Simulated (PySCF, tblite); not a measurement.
# C₂H₄S: Lewis adducts, NMR shifts

What do calculations give for the Lewis adducts, NMR shifts of C₂H₄S (`CC=S`)?

Programs: tblite 0.8.0 and PySCF 2.14.0, with routines of our own; each step states its level. All values are computed. Atoms count from 0.

## (1) The starting structure

7 atoms, charge 0, multiplicity 1; geometry from: start built from the parent or by distance geometry.

## (2) Relaxing the molecule with GFN2-xTB

The job: settings as JSON, then the geometry in Å.

```
{"job": {"kind": "relax", "xc": "GFN2-xTB", "basis": "xTB"}, "charge": 0, "multiplicity": 1}
C     -0.648600    -0.050700     0.113000
C      0.794400     0.180100    -0.142600
S      1.708100    -0.965300    -0.359200
H     -1.093900     0.857000     0.620000
H     -1.218900    -0.203100    -0.821600
H     -0.783300    -0.977500     0.665200
H      1.248900     1.169300    -0.129000
```

On the command line:

```console
OMP_NUM_THREADS=1 python redox_run.py task.json out
```

This one command runs all jobs of the session in turn.

The log of the run:

```text
step      E/eV     max force
  0    -258.59849    9.036
  1    -258.94180    4.582
  2    -259.13964    1.987
  3    -259.18541    0.872
  4    -259.19801    0.510
  5    -259.22218    0.184
  6    -259.22463    0.161
  7    -259.22765    0.148
  8    -259.23058    0.162
  9    -259.23292    0.135
 10    -259.23405    0.112
 11    -259.23473    0.094
 12    -259.23536    0.080
 13    -259.23589    0.061
 14    -259.23624    0.052
 15    -259.23644    0.040
 16    -259.23661    0.041
 17    -259.23688    0.058
 18    -259.23743    0.093
 19    -259.23876    0.141
 20    -259.24266    0.257
 21    -259.22856    1.085
 22    -259.24626    0.189
 23    -259.24871    0.174
 24    -259.22990    0.964
 25    -259.25265    0.107
 26    -259.25483    0.096
 27    -259.25469    0.410
 28    -259.25881    0.147
 29    -259.25992    0.152
 30    -259.26271    0.150
 31    -259.26357    0.090
 32    -259.26438    0.069
 33    -259.26491    0.061
 34    -259.26558    0.049
 35    -259.26577    0.045
 36    -259.26587    0.030
 37    -259.26596    0.028
 38    -259.26602    0.023
 39    -259.26605    0.013
 40    -259.26606    0.011
 41    -259.26607    0.013
 42    -259.26607    0.012
 43    -259.26608    0.007
```

Along the way: (not every step is listed)

```tsv
step	energy from step 0 (eV)	largest force (eV/Å)
0	0.0000	9.0362
1	-0.3433	4.5823
2	-0.5411	1.9873
3	-0.5869	0.8719
4	-0.5995	0.5103
5	-0.6237	0.1843
6	-0.6261	0.1610
7	-0.6292	0.1481
8	-0.6321	0.1624
11	-0.6362	0.0944
14	-0.6377	0.0521
17	-0.6384	0.0583
20	-0.6442	0.2566
23	-0.6502	0.1743
26	-0.6563	0.0957
29	-0.6614	0.1517
32	-0.6659	0.0693
35	-0.6673	0.0455
38	-0.6675	0.0228
39	-0.6676	0.0135
40	-0.6676	0.0108
41	-0.6676	0.0127
42	-0.6676	0.0122
43	-0.6676	0.0067
```

Close pairs (by a distance rule), those that changed most:

```tsv
bond	before (Å)	after (Å)	change (Å)
C1–S2	1.481	1.614	+0.133
C0–H3	1.131	1.091	-0.040
C0–H4	1.105	1.091	-0.014
C0–C1	1.484	1.479	-0.005
C1–H6	1.089	1.087	-0.002
C0–H5	1.087	1.087	-0.000
```

The end geometry stands in the next job.

## (3) Harmonic vibrations with GFN2-xTB

The job: settings as JSON, then the geometry in Å.

```
{"job": {"kind": "ir", "xc": "GFN2-xTB", "basis": "xTB"}, "charge": 0, "multiplicity": 1}
C     -0.659438    -0.045252     0.115789
C      0.776530     0.146902    -0.179867
S      1.908360    -0.992264    -0.014095
H     -0.980709     0.670767     0.873874
H     -1.249761     0.152789    -0.780246
H     -0.854560    -1.056270     0.463958
H      1.066246     1.133138    -0.533569
```

The log of the run:

```text
mode    cm-1     km/mol
  1     139.5      0.49
  2     370.4      2.66
  3     713.7      4.71
  4     882.4     12.47
  5     980.8      8.72
  6    1076.3      6.28
  7    1180.9     23.06
  8    1321.3     92.44
  9    1375.2     38.89
 10    1444.6      7.95
 11    1457.8      6.19
 12    2970.9     20.41
 13    2980.6      4.71
 14    2998.4      3.18
 15    3052.9     14.13
ZPE 137.246  H(298)-E 150.527  G(298)-E 68.636 kJ/mol  S 274.67 J/(mol K)
```

Which atoms move in the most intense modes:

```tsv
cm⁻¹	km/mol	atoms
882	12.5	C0 25 %, S2 19 %, C1 18 %, H3 15 %
981	8.7	H4 27 %, H3 26 %, C1 18 %, C0 17 %
1181	23.1	H6 41 %, C1 29 %, C0 16 %
1321	92.4	C1 43 %, H6 36 %
1375	38.9	H4 30 %, H3 30 %, C0 19 %, H5 19 %
1445	8.0	H5 54 %, H4 20 %, H3 20 %
2971	20.4	H6 92 %
3053	14.1	H5 92 %
```

## (4) Relaxing the molecule at PBE0-D3(BJ)/ma-def2-SVP

Settings changed since step 3:

```diff
@@ -1,2 +1,2 @@
-{"job": {"kind": "ir", "xc": "GFN2-xTB", "basis": "xTB"}, "charge": 0, "multiplicity": 1}
+{"job": {"xc": "PBE0", "basis": "ma-def2-SVP", "d3": "d3bj", "grid": 1, "kind": "geom"}, "charge": 0, "multiplicity": 1}
 C     -0.659438    -0.045252     0.115789
```

The log of the run:

```text
step   0  E = -476.37390870  max force = 0.010144
step   1  E = -476.37457113  max force = 0.003059
step   2  E = -476.37458640  max force = 0.000134
step   3  E = -476.37458705  max force = 0.000146
optimisation converged
```

Run time: 4.6 s. Hardware: 1 thread of Arm Neoverse V2, shared host.

Relaxation path:

```tsv
step	energy from step 0 (eV)	largest force component (eV/Å)
0	0.0000	0.5216
1	-0.0180	0.1573
2	-0.0184	0.0069
3	-0.0185	0.0075
```

Distances of close pairs at the start and the end, largest changes first:

```tsv
bond	before (Å)	after (Å)	change (Å)
C1–H6	1.087	1.104	+0.017
C0–H4	1.091	1.104	+0.013
C0–H3	1.091	1.104	+0.013
C0–H5	1.087	1.098	+0.011
C0–C1	1.479	1.485	+0.006
C1–S2	1.614	1.618	+0.004
```

The final coordinates are the input of the step that follows.

```tsv
at the end point	value
point group (found at 0.08 Å tolerance)	Cs
rotational constants (GHz, main isotopes)	49.217, 5.734, 5.304
dipole moment (D)	2.67
```

## (5) Harmonic vibrations (C2H4S): PBE0-D3(BJ)/ma-def2-SVP

The job: settings as JSON, then the geometry in Å.

```
{"job": {"xc": "PBE0", "basis": "ma-def2-SVP", "d3": "d3bj", "grid": 2, "kind": "hessian"}, "charge": 0, "multiplicity": 1}
C     -0.659746    -0.051860     0.122170
C      0.783003     0.130800    -0.177437
S      1.940790    -0.992705    -0.051996
H     -0.978807     0.680777     0.883902
H     -1.256272     0.169079    -0.780455
H     -0.882963    -1.068663     0.470457
H      1.060645     1.142272    -0.520970
```

The log of the run:

```text
coarse grid: 6280 points
cycle   1  E = -476.3041632425  dE =  1.568e-01  |g| = 2.611e-01  |ddm| = 2.768e+00
cycle   2  E = -476.2698421209  dE =  3.432e-02  |g| = 4.433e-01  |ddm| = 9.118e-01
cycle   3  E = -476.3254603630  dE = -5.562e-02  |g| = 8.513e-02  |ddm| = 5.945e-01
cycle   4  E = -476.3273784542  dE = -1.918e-03  |g| = 2.039e-02  |ddm| = 9.949e-02
cycle   5  E = -476.3274964665  dE = -1.180e-04  |g| = 3.856e-03  |ddm| = 3.530e-02
cycle   6  E = -476.3275009266  dE = -4.460e-06  |g| = 7.882e-04  |ddm| = 8.845e-03
final grid: 55656 points
cycle   7  E = -476.3745743041  dE =  1.149e-06  |g| = 8.795e-03  |ddm| = 3.028e-02
cycle   8  E = -476.3745088628  dE =  6.544e-05  |g| = 1.716e-02  |ddm| = 2.844e-02
cycle   9  E = -476.3745957822  dE = -8.692e-05  |g| = 1.473e-03  |ddm| = 2.065e-02
cycle  10  E = -476.3745963673  dE = -5.851e-07  |g| = 1.248e-04  |ddm| = 1.691e-03
cycle  11  E = -476.3745963722  dE = -4.881e-09  |g| = 2.375e-05  |ddm| = 2.385e-04
cycle  12  E = -476.3745963723  dE = -1.680e-10  |g| = 7.221e-06  |ddm| = 4.841e-05
cycle  13  E = -476.3745963723  dE = -1.160e-11  |g| = 1.632e-06  |ddm| = 1.321e-05
converged SCF energy = -476.3745963723

mode    cm-1
  1     164.7
  2     397.8
  3     765.1
  4     847.9
  5    1027.4
  6    1078.8
  7    1186.5
  8    1355.4
  9    1375.8
 10    1437.4
 11    1459.9
 12    3038.2
 13    3103.1
 14    3116.1
 15    3185.8
ZPE 140.800  H(298)-E 153.845  G(298)-E 72.463 kJ/mol  S 272.96 J/(mol K)
```

It took 30 s on 1 thread of Arm Neoverse V2, shared host; peak memory 1.1 GiB.

Zero-point energy 140.80 kJ/mol (xTB gave 137.25).

## (6) Single point (C2H4S): wB97X-D3(BJ)/ma-def2-TZVP

Geometry: PBE0-D3(BJ)/ma-def2-SVP.

Settings changed since step 5:

```diff
@@ -1,2 +1,2 @@
-{"job": {"xc": "PBE0", "basis": "ma-def2-SVP", "d3": "d3bj", "grid": 2, "kind": "hessian"}, "charge": 0, "multiplicity": 1}
+{"job": {"kind": "sp", "xc": "wB97X", "basis": "ma-def2-TZVP", "d3": "d3bj", "grid": 2}, "charge": 0, "multiplicity": 1}
 C     -0.659746    -0.051860     0.122170
```

The log of the run:

```text
coarse grid: 6280 points
cycle   1  E = -476.8252236837  dE =  2.502e-01  |g| = 3.969e-01  |ddm| = 1.797e+00
cycle   2  E = -476.8175877191  dE =  7.636e-03  |g| = 5.173e-01  |ddm| = 7.732e-01
cycle   3  E = -476.8812710276  dE = -6.368e-02  |g| = 3.731e-02  |ddm| = 3.551e-01
cycle   4  E = -476.8818672700  dE = -5.962e-04  |g| = 1.406e-02  |ddm| = 8.447e-02
cycle   5  E = -476.8819799261  dE = -1.127e-04  |g| = 5.828e-03  |ddm| = 3.533e-02
cycle   6  E = -476.8819998680  dE = -1.994e-05  |g| = 2.410e-03  |ddm| = 1.787e-02
cycle   7  E = -476.8820041012  dE = -4.233e-06  |g| = 6.983e-04  |ddm| = 1.028e-02
final grid: 55656 points
cycle   8  E = -476.8791436371  dE = -1.990e-05  |g| = 2.958e-03  |ddm| = 2.105e-02
cycle   9  E = -476.8791434133  dE =  2.237e-07  |g| = 3.269e-03  |ddm| = 3.837e-03
cycle  10  E = -476.8791458818  dE = -2.468e-06  |g| = 1.974e-04  |ddm| = 2.241e-03
cycle  11  E = -476.8791459006  dE = -1.876e-08  |g| = 1.387e-04  |ddm| = 3.721e-04
cycle  12  E = -476.8791459066  dE = -6.053e-09  |g| = 3.736e-05  |ddm| = 1.576e-04
converged SCF energy = -476.8791459066
```

Run time: 2.3 s. Hardware: 1 thread of Arm Neoverse V2, shared host; peak memory 0.54 GiB.

## (7) Relaxing the molecule with GFN2-xTB

This step treats C₂H₅S−, `CC[S-]`.

The job: settings as JSON, then the geometry in Å.

```
{"job": {"kind": "relax", "xc": "GFN2-xTB", "basis": "xTB"}, "charge": -1, "multiplicity": 1}
C     -0.643500    -0.058000     0.116900
C      0.772300     0.139500    -0.200500
S      1.958200    -1.000300    -0.048800
H     -0.981300     0.695400     0.863300
H     -1.259500     0.165200    -0.769100
H     -0.894000    -1.070400     0.461700
H      1.061100     1.148100    -0.532000
H      0.795000    -0.326300    -1.171600
```

The log of the run:

```text
step      E/eV     max force
  0    -277.11662    8.126
  1    -278.12527    2.888
  2    -278.60997    2.351
  3    -278.87043    1.562
  4    -278.98668    1.682
  5    -279.12020    1.428
  6    -279.21086    0.830
  7    -279.25801    0.737
  8    -279.28846    0.525
  9    -279.31607    0.427
 10    -279.33205    0.348
 11    -279.34332    0.345
 12    -279.35198    0.243
 13    -279.35990    0.264
 14    -279.36541    0.239
 15    -279.36881    0.179
 16    -279.37087    0.121
 17    -279.37251    0.140
 18    -279.37416    0.154
 19    -279.37573    0.135
 20    -279.37702    0.112
 21    -279.37816    0.113
 22    -279.37953    0.139
 23    -279.38165    0.169
 24    -279.38478    0.219
 25    -279.38854    0.194
 26    -279.39198    0.183
 27    -279.39484    0.161
 28    -279.39815    0.212
 29    -279.40233    0.262
 30    -279.40645    0.211
 31    -279.41018    0.174
 32    -279.41353    0.187
 33    -279.41660    0.224
 34    -279.41828    0.158
 35    -279.41975    0.085
 36    -279.42015    0.043
 37    -279.42031    0.034
 38    -279.42040    0.022
 39    -279.42043    0.015
 40    -279.42045    0.011
 41    -279.42046    0.010
 42    -279.42046    0.007
```

The steps of the relaxation: (not every step is listed)

```tsv
step	energy from step 0 (eV)	largest force (eV/Å)
0	0.0000	8.1261
1	-1.0086	2.8878
2	-1.4933	2.3505
3	-1.7538	1.5617
4	-1.8701	1.6823
5	-2.0036	1.4277
6	-2.0942	0.8305
7	-2.1414	0.7367
8	-2.1718	0.5253
10	-2.2154	0.3478
12	-2.2354	0.2428
14	-2.2488	0.2392
16	-2.2543	0.1207
18	-2.2575	0.1536
20	-2.2604	0.1120
22	-2.2629	0.1390
24	-2.2682	0.2187
26	-2.2754	0.1834
28	-2.2815	0.2124
30	-2.2898	0.2109
32	-2.2969	0.1874
34	-2.3017	0.1579
36	-2.3035	0.0427
37	-2.3037	0.0342
38	-2.3038	0.0220
39	-2.3038	0.0152
40	-2.3038	0.0108
41	-2.3038	0.0103
42	-2.3038	0.0073
```

Distances of close pairs at the start and the end, largest changes first:

```tsv
bond	before (Å)	after (Å)	change (Å)
C1–S2	1.652	1.807	+0.155
C0–C1	1.464	1.525	+0.060
C1–H7	1.077	1.101	+0.024
C0–H3	1.113	1.090	-0.023
C0–H5	1.098	1.090	-0.009
C0–H4	1.102	1.097	-0.005
C1–H6	1.100	1.101	+0.001
```

The next job starts from the end point, and lists it.

## (8) Harmonic vibrations with GFN2-xTB

The job: settings as JSON, then the geometry in Å.

```
{"job": {"kind": "ir", "xc": "GFN2-xTB", "basis": "xTB"}, "charge": -1, "multiplicity": 1}
C     -0.661957    -0.052300     0.083906
C      0.743092     0.051259    -0.498814
S      1.977881    -0.763598     0.538438
H     -0.684827     0.405486     1.072390
H     -1.400606     0.446503    -0.554779
H     -0.939270    -1.100530     0.191704
H      1.015223     1.112066    -0.612598
H      0.758768    -0.405634    -1.500284
```

The log of the run:

```text
mode    cm-1     km/mol
  1     215.0      1.05
  2     295.7      6.60
  3     685.6      4.57
  4     784.9      0.84
  5    1004.4      2.81
  6    1009.2      0.77
  7    1049.1      3.00
  8    1243.0      3.16
  9    1264.6     76.53
 10    1389.9      1.27
 11    1487.4     13.40
 12    1499.9      0.28
 13    1515.8      0.86
 14    2800.7    108.81
 15    2841.5     90.41
 16    2895.8    197.95
 17    3000.0     64.36
 18    3009.6     35.16
ZPE 167.429  H(298)-E 180.801  G(298)-E 98.401 kJ/mol  S 276.37 J/(mol K)
```

The strongest bands and the atoms that carry them (share of the mass-weighted mode):

```tsv
cm⁻¹	km/mol	atoms
296	6.6	C0 31 %, S2 26 %, C1 17 %
1265	76.5	H6 36 %, H7 36 %, C1 16 %
1487	13.4	H6 46 %, H7 46 %
2801	108.8	H6 47 %, H7 44 %
2842	90.4	H7 49 %, H6 46 %
2896	197.9	H4 92 %
3000	64.4	H5 48 %, H3 43 %
3010	35.2	H3 50 %, H5 45 %
```

## (9) Optimising the geometry at PBE0-D3(BJ)/ma-def2-SVP

This step treats C₂H₅S−, `CC[S-]`.

Settings changed since step 8:

```diff
@@ -1,2 +1,2 @@
-{"job": {"kind": "ir", "xc": "GFN2-xTB", "basis": "xTB"}, "charge": -1, "multiplicity": 1}
+{"job": {"xc": "PBE0", "basis": "ma-def2-SVP", "d3": "d3bj", "grid": 1, "kind": "geom"}, "charge": -1, "multiplicity": 1}
 C     -0.661957    -0.052300     0.083906
```

The log of the run:

```text
step   0  E = -477.02815005  max force = 0.008169
step   1  E = -477.02897855  max force = 0.001633
step   2  E = -477.02899041  max force = 0.000102
optimisation converged
```

It took 4.1 s on 1 thread of Arm Neoverse V2, shared host.

Along the way:

```tsv
step	energy from step 0 (eV)	largest force component (eV/Å)
0	0.0000	0.4201
1	-0.0225	0.0840
2	-0.0229	0.0052
```

Distances of close pairs at the start and the end, largest changes first:

```tsv
bond	before (Å)	after (Å)	change (Å)
C1–S2	1.807	1.822	+0.016
C0–H4	1.097	1.111	+0.014
C0–H3	1.090	1.103	+0.013
C0–H5	1.090	1.103	+0.013
C1–H7	1.101	1.108	+0.007
C1–H6	1.101	1.108	+0.007
C0–C1	1.525	1.524	-0.001
```

The next job starts from the end point, and lists it.

```tsv
at the end point	value
point group (found at 0.08 Å tolerance)	Cs
rotational constants (GHz, main isotopes)	32.192, 5.394, 4.902
```

## (10) Harmonic vibrations (C2H5S−): PBE0-D3(BJ)/ma-def2-SVP

The job: settings as JSON, then the geometry in Å.

```
{"job": {"xc": "PBE0", "basis": "ma-def2-SVP", "d3": "d3bj", "grid": 2, "kind": "hessian"}, "charge": -1, "multiplicity": 1}
C     -0.658390    -0.049255     0.079267
C      0.753418     0.042358    -0.487260
S      2.014633    -0.776375     0.542449
H     -0.697715     0.408046     1.082056
H     -1.406355     0.456070    -0.567704
H     -0.954381    -1.105057     0.197200
H      1.006642     1.112796    -0.621112
H      0.749698    -0.395402    -1.505221
```

The log of the run:

```text
coarse grid: 6896 points
cycle   1  E = -476.9004883976  dE = -2.273e-02  |g| = 4.393e-01  |ddm| = 2.660e+00
cycle   2  E = -476.8056770836  dE =  9.481e-02  |g| = 6.748e-01  |ddm| = 1.692e+01
cycle   3  E = -476.9806476338  dE = -1.750e-01  |g| = 6.204e-02  |ddm| = 1.585e+01
cycle   4  E = -476.9814599944  dE = -8.124e-04  |g| = 3.767e-02  |ddm| = 1.585e-01
cycle   5  E = -476.9818453261  dE = -3.853e-04  |g| = 5.444e-03  |ddm| = 1.564e-01
cycle   6  E = -476.9818525183  dE = -7.192e-06  |g| = 2.711e-03  |ddm| = 2.947e-02
final grid: 61024 points
cycle   7  E = -477.0289842547  dE = -5.709e-09  |g| = 9.818e-03  |ddm| = 3.956e-02
cycle   8  E = -477.0289548312  dE =  2.942e-05  |g| = 1.415e-02  |ddm| = 3.819e-02
cycle   9  E = -477.0290108957  dE = -5.606e-05  |g| = 4.141e-04  |ddm| = 2.476e-02
cycle  10  E = -477.0290109451  dE = -4.945e-08  |g| = 1.127e-04  |ddm| = 1.408e-03
cycle  11  E = -477.0290109489  dE = -3.767e-09  |g| = 2.502e-05  |ddm| = 3.035e-04
cycle  12  E = -477.0290109491  dE = -2.428e-10  |g| = 4.013e-06  |ddm| = 2.138e-04
cycle  13  E = -477.0290109491  dE = -8.527e-12  |g| = 7.233e-07  |ddm| = 3.287e-05
converged SCF energy = -477.0290109491

mode    cm-1
  1     274.0
  2     330.9
  3     687.0
  4     760.8
  5     980.3
  6     997.8
  7    1062.1
  8    1246.0
  9    1249.2
 10    1356.1
 11    1438.0
 12    1447.8
 13    1463.7
 14    2967.7
 15    2985.2
 16    3013.3
 17    3085.4
 18    3125.9
ZPE 170.295  H(298)-E 183.376  G(298)-E 101.640 kJ/mol  S 274.15 J/(mol K)
```

Run time: 42 s. Hardware: 1 thread of Arm Neoverse V2, shared host; peak memory 1.2 GiB.

Zero-point energy 170.29 kJ/mol (xTB gave 167.43).

## (11) Single point (C2H5S−): wB97X-D3(BJ)/ma-def2-TZVP

Geometry: PBE0-D3(BJ)/ma-def2-SVP.

Settings changed since step 10:

```diff
@@ -1,2 +1,2 @@
-{"job": {"xc": "PBE0", "basis": "ma-def2-SVP", "d3": "d3bj", "grid": 2, "kind": "hessian"}, "charge": -1, "multiplicity": 1}
+{"job": {"kind": "sp", "xc": "wB97X", "basis": "ma-def2-TZVP", "d3": "d3bj", "grid": 2}, "charge": -1, "multiplicity": 1}
 C     -0.658390    -0.049255     0.079267
```

The log of the run:

```text
coarse grid: 6896 points
cycle   1  E = -477.4637806708  dE =  2.144e-02  |g| = 4.332e-01  |ddm| = 1.814e+00
cycle   2  E = -477.5114216685  dE = -4.764e-02  |g| = 3.576e-01  |ddm| = 1.193e+00
cycle   3  E = -477.5427539375  dE = -3.133e-02  |g| = 3.420e-02  |ddm| = 4.438e-01
cycle   4  E = -477.5430947901  dE = -3.409e-04  |g| = 1.221e-02  |ddm| = 7.691e-02
cycle   5  E = -477.5431568790  dE = -6.209e-05  |g| = 6.350e-03  |ddm| = 3.792e-02
cycle   6  E = -477.5431725505  dE = -1.567e-05  |g| = 1.431e-03  |ddm| = 1.362e-02
cycle   7  E = -477.5431741740  dE = -1.623e-06  |g| = 3.972e-04  |ddm| = 7.314e-03
final grid: 61024 points
cycle   8  E = -477.5403585838  dE = -2.257e-05  |g| = 2.606e-03  |ddm| = 2.100e-02
cycle   9  E = -477.5403593119  dE = -7.280e-07  |g| = 2.093e-03  |ddm| = 3.542e-03
cycle  10  E = -477.5403602837  dE = -9.718e-07  |g| = 1.892e-04  |ddm| = 1.626e-03
cycle  11  E = -477.5403602999  dE = -1.626e-08  |g| = 1.055e-04  |ddm| = 4.340e-04
cycle  12  E = -477.5403603036  dE = -3.679e-09  |g| = 2.222e-05  |ddm| = 1.549e-04
converged SCF energy = -477.5403603036
```

Run time: 2.8 s. Hardware: 1 thread of Arm Neoverse V2, shared host; peak memory 0.58 GiB.

## (12) Single point (C₂H₅S−): wB97X-D3(BJ)/ma-def2-TZVP in dichloromethane

Geometry: PBE0-D3(BJ)/ma-def2-SVP.

Settings changed since step 11:

```diff
@@ -1,2 +1,2 @@
-{"job": {"kind": "sp", "xc": "wB97X", "basis": "ma-def2-TZVP", "d3": "d3bj", "grid": 2}, "charge": -1, "multiplicity": 1}
+{"job": {"kind": "sp", "xc": "wB97X", "basis": "ma-def2-TZVP", "d3": "d3bj", "grid": 2, "solvent": "dichloromethane"}, "charge": -1, "multiplicity": 1}
 C     -0.658390    -0.049255     0.079267
```

The log of the run:

```text
final grid: 61024 points
cycle   1  E = -477.6327847781  dE = -3.903e-03  |g| = 3.194e-02  |ddm| = 3.333e-01
cycle   2  E = -477.6332347207  dE = -4.499e-04  |g| = 1.873e-02  |ddm| = 1.264e-01
cycle   3  E = -477.6333286880  dE = -9.397e-05  |g| = 4.618e-03  |ddm| = 3.376e-02
cycle   4  E = -477.6333473956  dE = -1.871e-05  |g| = 1.059e-03  |ddm| = 3.317e-02
cycle   5  E = -477.6333484506  dE = -1.055e-06  |g| = 3.551e-04  |ddm| = 7.886e-03
cycle   6  E = -477.6333485235  dE = -7.295e-08  |g| = 1.547e-04  |ddm| = 1.038e-03
cycle   7  E = -477.6333485435  dE = -2.000e-08  |g| = 3.127e-05  |ddm| = 6.867e-04
cycle   8  E = -477.6333485447  dE = -1.155e-09  |g| = 1.673e-05  |ddm| = 1.408e-04
converged SCF energy = -477.6333485447
```

It took 2.9 s on 1 thread of Arm Neoverse V2, shared host; peak memory 0.61 GiB.

## (13) Single point (C₂H₄S): wB97X-D3(BJ)/ma-def2-TZVP in dichloromethane

Geometry: PBE0-D3(BJ)/ma-def2-SVP.

The job: settings as JSON, then the geometry in Å.

```
{"job": {"kind": "sp", "xc": "wB97X", "basis": "ma-def2-TZVP", "d3": "d3bj", "grid": 2, "solvent": "dichloromethane"}, "charge": 0, "multiplicity": 1}
C     -0.659746    -0.051860     0.122170
C      0.783003     0.130800    -0.177437
S      1.940790    -0.992705    -0.051996
H     -0.978807     0.680777     0.883902
H     -1.256272     0.169079    -0.780455
H     -0.882963    -1.068663     0.470457
H      1.060645     1.142272    -0.520970
```

The log of the run:

```text
final grid: 55656 points
cycle   1  E = -476.8839632664  dE = -7.681e-04  |g| = 2.205e-02  |ddm| = 1.566e-01
cycle   2  E = -476.8840674398  dE = -1.042e-04  |g| = 1.831e-02  |ddm| = 6.300e-02
cycle   3  E = -476.8841576537  dE = -9.021e-05  |g| = 4.207e-03  |ddm| = 1.784e-02
cycle   4  E = -476.8841716691  dE = -1.402e-05  |g| = 1.335e-03  |ddm| = 2.125e-02
cycle   5  E = -476.8841730004  dE = -1.331e-06  |g| = 5.072e-04  |ddm| = 5.260e-03
cycle   6  E = -476.8841731951  dE = -1.948e-07  |g| = 1.303e-04  |ddm| = 1.730e-03
cycle   7  E = -476.8841732156  dE = -2.046e-08  |g| = 4.336e-05  |ddm| = 7.765e-04
cycle   8  E = -476.8841732164  dE = -7.553e-10  |g| = 1.302e-05  |ddm| = 1.028e-04
converged SCF energy = -476.8841732164
```

It took 2.4 s on 1 thread of Arm Neoverse V2, shared host; peak memory 0.56 GiB.

(Part 1 of 3 ends here.)
